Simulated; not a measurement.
**Molecular dynamics of BH2O2, charge +1**

The input (input.yaml):

```yaml
crystal:
  periodic: [false, false, false]
  atoms:
    - { symbol: O, position_ang: [-0.918082, 0.107319, -0.836249] }
    - { symbol: B, position_ang: [-0.105065, 0.097783, 0.129849] }
    - { symbol: O, position_ang: [0.565427, 0.030712, 1.212338] }
    - { symbol: H, position_ang: [-0.719168, 0.486481, -1.733244] }
    - { symbol: H, position_ang: [1.365699, -0.101187, 1.711587] }
total_charge: 1
basis:
  gaussian: { orbitals: def2-SVP }
hamiltonian:
  xc: pbe
md:
  timestep: 0.5
  n_steps: 400
  ensemble: nvt_nose_hoover
  temperature: 400.0
  initial_velocities: maxwell_boltzmann
  seed: 229790
  nose_hoover: { tau: 300.0, chain_length: 1 }
```

Command:

```bash
$ dft run input.yaml --threads 1 --pin off --max-ram 2048MiB --backend cpu --events-out ev --progress --plain --runs-dir out
```

It goes on from the last frame of an earlier run, with new velocities.

Output, in part (step lines, the closing report, with atoms numbered from 0):

```
md step     0: t =     0.00 fs  T =   400.0 K  F+E_penalty+E_count = -4787.81335592 eV  E_kin = 0.155112 eV  conserved = -4787.65824392 eV  (22 SCF iters)
md step     1: t =     0.50 fs  T =   323.9 K  F+E_penalty+E_count = -4787.78310653 eV  E_kin = 0.125605 eV  conserved = -4787.65750147 eV  (23 SCF iters)
md step     2: t =     1.00 fs  T =   256.1 K  F+E_penalty+E_count = -4787.75627215 eV  E_kin = 0.099305 eV  conserved = -4787.65696725 eV  (23 SCF iters)
md step     3: t =     1.50 fs  T =   217.4 K  F+E_penalty+E_count = -4787.74112011 eV  E_kin = 0.084297 eV  conserved = -4787.65682392 eV  (24 SCF iters)
md step     4: t =     2.00 fs  T =   214.1 K  F+E_penalty+E_count = -4787.74002574 eV  E_kin = 0.083018 eV  conserved = -4787.65700883 eV  (24 SCF iters)
md step     5: t =     2.50 fs  T =   239.5 K  F+E_penalty+E_count = -4787.75022944 eV  E_kin = 0.092888 eV  conserved = -4787.65734264 eV  (24 SCF iters)
md step     6: t =     3.00 fs  T =   280.5 K  F+E_penalty+E_count = -4787.76646819 eV  E_kin = 0.108785 eV  conserved = -4787.65768591 eV  (24 SCF iters)
md step     7: t =     3.50 fs  T =   322.9 K  F+E_penalty+E_count = -4787.78320573 eV  E_kin = 0.125228 eV  conserved = -4787.65798147 eV  (23 SCF iters)
[... lines left out ...]
md step   397: t =   198.50 fs  T =   251.3 K  F+E_penalty+E_count = -4787.74088227 eV  E_kin = 0.097437 eV  conserved = -4787.65670452 eV  (23 SCF iters)
md step   398: t =   199.00 fs  T =   224.9 K  F+E_penalty+E_count = -4787.73049713 eV  E_kin = 0.087202 eV  conserved = -4787.65659969 eV  (23 SCF iters)
md step   399: t =   199.50 fs  T =   238.7 K  F+E_penalty+E_count = -4787.73598459 eV  E_kin = 0.092581 eV  conserved = -4787.65675236 eV  (22 SCF iters)
md step   400: t =   200.00 fs  T =   287.0 K  F+E_penalty+E_count = -4787.75500115 eV  E_kin = 0.111287 eV  conserved = -4787.65711295 eV  (23 SCF iters)
Total energy: -4787.75502720 eV, -175.9467519928 hartree
Atom 0 at    -0.828534     0.199402    -0.895601 Å, force    -0.721023    -1.034045     0.632607 eV/Å
Atom 1 at    -0.126625     0.030632     0.185718 Å, force    -2.326844     0.358500    -3.247605 eV/Å
Atom 2 at     0.557239     0.021657     1.194212 Å, force     1.347263    -0.056040     1.886953 eV/Å
Atom 3 at    -1.698492    -0.234598    -1.231234 Å, force     1.694586     0.772080     0.712902 eV/Å
Atom 4 at     1.284883     0.022210     1.840147 Å, force     0.006017    -0.040495     0.015142 eV/Å
Dipole moment:     0.014195    -0.230952     0.232674 e Å
```

The steps, from the saved trajectory:

```csv
time (fs),T (K),potential energy less start (eV),conserved less start (meV/atom)
0.0,400,0.000,0.00
6.5,330,0.028,0.20
13.0,402,-0.001,-0.02
19.5,211,0.075,0.23
26.0,269,0.051,0.01
32.5,287,0.045,0.16
39.0,428,-0.010,0.04
45.5,379,0.009,0.12
52.0,259,0.056,0.05
58.5,193,0.081,0.05
65.0,150,0.099,0.24
71.5,313,0.035,0.03
78.0,320,0.034,0.25
84.5,467,-0.025,-0.14
91.0,252,0.061,0.28
97.5,321,0.033,-0.08
104.0,129,0.110,0.33
110.5,236,0.068,0.06
117.0,267,0.057,0.14
123.5,392,0.008,0.11
130.0,411,0.001,-0.03
136.5,231,0.073,0.26
143.0,318,0.039,0.00
149.5,264,0.061,0.30
156.0,476,-0.022,-0.08
162.5,291,0.052,0.22
169.0,365,0.022,-0.07
175.5,241,0.073,0.20
182.0,363,0.026,0.14
188.5,453,-0.008,0.04
195.0,380,0.022,0.20
```

The run went to its last step. The conserved energy stayed within 0.38 meV per atom of its start (net change 0.23 meV per atom), so the integration is sound. The mean temperature of the second half is 20 % below the set value. A run of 0.2 ps of so small a system gives no equilibrium averages. Limits of this set-up: the dipole of an ion depends on the origin.

The same pairs are bonded in the first frame and the last. Pairs count as bonded within 1.25 times the sum of covalent radii (0.12 Å more for H–H).

Last frame:

```xyz
5
Properties=species:S:1:pos:R:3
O -0.829 0.199 -0.896
B -0.127 0.031 0.186
O 0.557 0.022 1.194
H -1.698 -0.235 -1.231
H 1.285 0.022 1.840
```

The run took 4.6 min on 1 thread of Arm Neoverse V1, on a shared host, peak memory 0.09 GiB.
